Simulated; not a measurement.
Input file:

```yaml
crystal:
  periodic: [false, false, false]
  atoms:
    - {symbol: C, position_ang: [0.000000, 0.061924, 2.285960]}
    - {symbol: C, position_ang: [0.000000, 0.186274, 1.014915]}
    - {symbol: Si, position_ang: [0.000000, -0.144422, -1.331899]}
    - {symbol: H, position_ang: [0.000000, 1.066665, -2.221132]}
basis:
  gaussian: {orbitals: cc-pVDZ, point_charges: [{charge: -1.00, position_ang: [2.747, -0.802, 0.961]}]}
magnetization: {spin_polarized: true, initial_magnetization: 1}
correlation: {method: ccsd_t, electrons: outside_noble_gas}
```

```sh
$ dft run in.yaml --threads 1 --pin off --events-out ev --progress --plain --max-ram 2393MiB
```

Log:

```
496 factors; integrals over basis functions are off by at most 1.2e-3 eV
mean field evaluation 1: about -9924.7174 eV, gradient 2.3e1 eV
mean field evaluation 2: about -9924.7240 eV, gradient 2.3e1 eV
mean field evaluation 4: about -9929.9118 eV, gradient 4.9e0 eV
mean field evaluation 8: about -9931.5589 eV, gradient 1.7e0 eV
mean field evaluation 16: about -9932.2677 eV, gradient 3.1e-1 eV
mean field evaluation 32: about -9931.2090 eV, gradient 1.7e0 eV
mean field evaluation 64: about -9924.7181 eV, gradient 2.3e1 eV
mean field evaluation 96: about -9932.2787 eV, gradient 4.2e-3 eV
mean field evaluation 128: about -9932.2318 eV, gradient 7.0e-1 eV
mean field evaluation 160: about -9932.2123 eV, gradient 1.8e-2 eV
...
mean field evaluation 672: about -9931.7063 eV, gradient 1.7e0 eV
mean field evaluation 704: about -9931.6611 eV, gradient 4.4e-2 eV
mean field evaluation 736: about -9930.7965 eV, gradient 1.5e-1 eV
mean field evaluation 768: about -9931.1573 eV, gradient 2.2e-2 eV
mean field evaluation 800: about -9930.6310 eV, gradient 1.7e0 eV
mean field evaluation 832: about -9932.1217 eV, gradient 2.2e-4 eV
mean field -9932.27869289 eV, -365.0045096235 hartree, gradient 1.8e-6 eV, S^2 1.261633; 24 other end points of the search recorded, 0 dependent functions left out
determinant -9932.27869289 eV, -365.0045096235 hartree, with singles and doubles -9940.81539571 eV, -365.3182276657 hartree
determinant -9932.21321637 eV, -365.0021034057 hartree, with singles and doubles -9940.75591508 eV, -365.3160417927 hartree
determinant -9932.06350944 eV, -364.9966017774 hartree, with singles and doubles -9940.63766131 eV, -365.3116960469 hartree
determinant -9931.98669803 eV, -364.9937790102 hartree, with singles and doubles -9940.58095327 eV, -365.3096120648 hartree
determinant -9931.97718517 eV, -364.9934294190 hartree, with singles and doubles -9940.60683166 eV, -365.3105630782 hartree
determinant -9931.88580446 eV, -364.9900712398 hartree, with singles and doubles -9940.68381925 eV, -365.3133923201 hartree
determinant -9931.66185864 eV, -364.9818413827 hartree, with singles and doubles -9939.95416578 eV, -365.2865780496 hartree
determinant -9931.35522977 eV, -364.9705729798 hartree, with singles and doubles -9940.55145998 eV, -365.3085282064 hartree
determinant -9931.28096292 eV, -364.9678437233 hartree, with singles and doubles -9939.54354914 eV, -365.2714881661 hartree
determinant -9931.16864655 eV, -364.9637161729 hartree, with singles and doubles -9939.74811246 eV, -365.2790057295 hartree
determinant -9931.12575578 eV, -364.9621399660 hartree, with singles and doubles -9940.30578648 eV, -365.2994998718 hartree
determinant -9930.81303528 eV, -364.9506476996 hartree, with singles and doubles -9939.34254363 eV, -365.2641013499 hartree
determinant -9932.27869289 eV, -365.0045096235 hartree, with singles and doubles -9940.91036939 eV, -365.3217178840 hartree
determinant -9932.21321637 eV, -365.0021034057 hartree, with singles and doubles -9940.91939038 eV, -365.3220493993 hartree
determinant -9932.06350944 eV, -364.9966017774 hartree, with singles and doubles -9940.75042871 eV, -365.3158401726 hartree
determinant -9931.98669803 eV, -364.9937790102 hartree, with singles and doubles -9940.68151151 eV, -365.3133075122 hartree
determinant -9931.97718517 eV, -364.9934294190 hartree, with singles and doubles -9940.68809245 eV, -365.3135493570 hartree
determinant -9931.88580446 eV, -364.9900712398 hartree, with singles and doubles -9940.69521352 eV, -365.3138110515 hartree
determinant -9931.35522977 eV, -364.9705729798 hartree, with singles and doubles -9940.61436159 eV, -365.3108397981 hartree
determinant -9931.12575578 eV, -364.9621399660 hartree, with singles and doubles -9940.72976722 eV, -365.3150808765 hartree
determinant -9932.12168218 eV, -364.9987395861 hartree, with singles and doubles -9940.88858481 eV, -365.3209173156 hartree
7 core orbitals not correlated: weight in the atoms' cores, before any rotation towards them, 1.000 or more for the frozen orbitals, at most 0.000 for the correlated occupied ones
reference -9932.27869289 eV, -365.0045096235 hartree; 7, 6 occupied and 37, 38 virtual orbitals, 496 factors
second order -7.19209390 eV of doubles, -0.00000000 eV of singles
cycle   1  -8.63167359 eV  change    2.9e-6 eV  update   5.0e-6
cycle   2  -8.63167032 eV  change    3.3e-6 eV  update   4.2e-6
cycle   3  -8.63166497 eV  change    5.3e-6 eV  update   3.6e-6
cycle   4  -8.63166374 eV  change    1.2e-6 eV  update   2.6e-6
perturbative correction -0.40112031 eV, -0.0147408993 hartree
Total energy: -9941.31147693 eV, -365.3364583143 hartree
```

Ran on 1 thread of Arm Neoverse V2, shared host: 39 s wall, 0.17 GiB peak host memory.
